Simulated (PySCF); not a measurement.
One of the candidates below gave these computed data.

All candidates are C3H3NO.

* Polarisability: 41.1 au [CAM-B3LYP/def2-SVPD]
* Dipole: 1.56 D [CAM-B3LYP/def2-SVPD]
* UV, first state: lowest singlet excitation: 6.49 eV (191 nm, f = 0.166) [TDDFT CAM-B3LYP/def2-SVPD]
* Rotational structure: rotational constants A, B, C: 10.298, 9.827, 5.028 GHz [GFN2-xTB]
* XPS: C1s 291.5, C1s 292.2, C1s 293.0, N1s 405.2, O1s 540.8 eV [ΔSCF SCAN, pcX-2 on the ionised atom, pcseg-1 elsewhere, spin-free X2C]
* Triplet: lowest triplet excitation (Tamm–Dancoff): 4.25 eV [TDA CAM-B3LYP/def2-SVPD]

The electronic properties come from PySCF, for the isolated species, density fitting. Levels stand in brackets. Geometry: GFN2-xTB; no solvent, vibrations or thermal averaging.

Problem. Which candidate is it?
A. `CC(=O)C#N`
B. `c1cnoc1`
C. `c1cocn1`

Solution. C. It is `c1cocn1`. Numbering: `[cH:1]1[cH:2][o:3][cH:4][n:5]1`. Its formula, C3H3NO, gives 3 degrees of unsaturation: 1 ring and 2 π bonds in the structure found (Kekulé form). The core levels belong to: C1s 291.5 eV, aromatic CH next to a ring nitrogen [C1]; C1s 292.2 eV, aromatic CH next to a ring oxygen [C2]; C1s 293.0 eV, aromatic CH next to a ring nitrogen [C4]; N1s 405.2 eV, pyridine-type nitrogen [N5]; O1s 540.8 eV, furan-type oxygen [O3]. The optimised geometry has point group Cs and is an asymmetric top.

The others, at the same levels:
- `CC(=O)C#N` fails: its computed lowest singlet excitation is 4.06 eV (305 nm, f = 0.000) (against 6.49 eV), lowest triplet excitation (Tamm–Dancoff) is 3.47 eV (against 4.25 eV) and smallest rotational constant is 3.071 GHz (against 5.028 GHz).
- `c1cnoc1` fails: its computed core binding energies are C1s 291.2, C1s 291.9, C1s 292.5, N1s 406.2, O1s 540.8 eV and dipole moment is 3.06 D (against 1.56 D).

Time and hardware: 5 timed runs behind this (inputs of 8 atoms) took 6.8 to 25 s of wall time each (median 10 s), on one thread (processor not recorded).
